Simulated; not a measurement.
**Cost against result**

Saddle point of C$_{2}$H$_{4}$OS, singlet (C₂H₄OS ([CH3][C]([O])[SH]) → C₂H₄OS (CC(O)=S); bonds formed: H1–O5; bonds broken: H1–S2), PBE0-D4/def2-TZVP structure:

```xyz
8
angstrom
H -1.1137 -1.3660 -1.1931
S 0.5136 -1.4747 -1.2471
C -0.2233 -0.2983 -0.2688
C 0.4409 0.6998 0.6038
O -1.4793 -0.3770 -0.3658
H -0.2960 1.3755 1.0338
H 1.1833 1.2607 0.0339
H 0.9744 0.1801 1.4032
```

Barriers are electronic and count from the start structure reached by relaxing down the imaginary mode.

Program: an electronic-structure code. Basis: as named in each row. Cores are frozen in the correlated methods. B3LYP uses VWN-RPA correlation. Extrapolation: Hartree–Fock as exp(−7.88 √X), correlation as X^−2.97.

Times are rough, for one single point on 2 threads of a shared host (Intel Xeon Platinum 8488C).

The estimate by CCSD(T) at an estimated basis limit (MP2 extrapolated from triple and quadruple zeta, plus CCSD(T) − MP2 in triple zeta) is 1.352 eV.

| method | basis | time (s) | barrier (eV) | method less estimate |
| --- | --- | --- | --- | --- |
| HF | STO-3G | under 1 | 2.647 | 1.296 |
| PBE-D4 | STO-3G | under 1 | 1.068 | -0.284 |
| SPW92 | def2-SVP | under 1 | 0.878 | -0.474 |
| B3LYP-D4 | 6-31G | under 1 | 1.411 | 0.060 |
| PBE-D4 | def2-SVP | under 1 | 1.093 | -0.259 |
| PBE0-D4 | def2-SVP | under 1 | 1.266 | -0.085 |
| SPW92 | def2-TZVPP | under 1 | 0.931 | -0.420 |
| PBE-D4 | def2-TZVPP | 1 | 1.135 | -0.216 |
| BLYP-D4 | def2-TZVPP | 1 | 1.281 | -0.070 |
| BHLYP-D4 | def2-TZVPP | 2 | 1.579 | 0.228 |
| CCSD(T) | def2-SVP | 2 | 1.461 | 0.109 |
| PBE0-D4 | def2-TZVPP | 2 | 1.288 | -0.063 |
| B3LYP-D4 | def2-TZVPP | 2 | 1.389 | 0.037 |
| wB97M-V | def2-SVP | 2 | 1.323 | -0.029 |
| r2SCAN-D4 | def2-TZVPP | 2 | 1.260 | -0.092 |
| CAM-B3LYP-D4 | def2-TZVPP | 2 | 1.414 | 0.062 |
| r2SCAN0-D4 | def2-TZVPP | 3 | 1.361 | 0.009 |
| RPA on PBE | def2-TZVPP | 3 | 1.348 | -0.004 |
| B2PLYP | def2-TZVPP | 4 | 1.358 | 0.007 |
| PBE-QIDH | def2-TZVPP | 4 | 1.340 | -0.012 |
| B97M-V | def2-TZVPP | 5 | 1.375 | 0.024 |
| wB97X-V | def2-TZVPP | 5 | 1.420 | 0.068 |
| wB97M-V | def2-TZVPP | 6 | 1.368 | 0.016 |
| MP2 | def2-QZVPP | 13 | 1.271 | -0.080 |
| CCSD(T) | def2-TZVPP | 35 | 1.381 | 0.030 |

All methods are single points on the PBE0-D4 structures.

The T1 diagnostic stays at or below 0.020.

Labels in which every atom is bracketed show which atoms are joined, not bond orders.
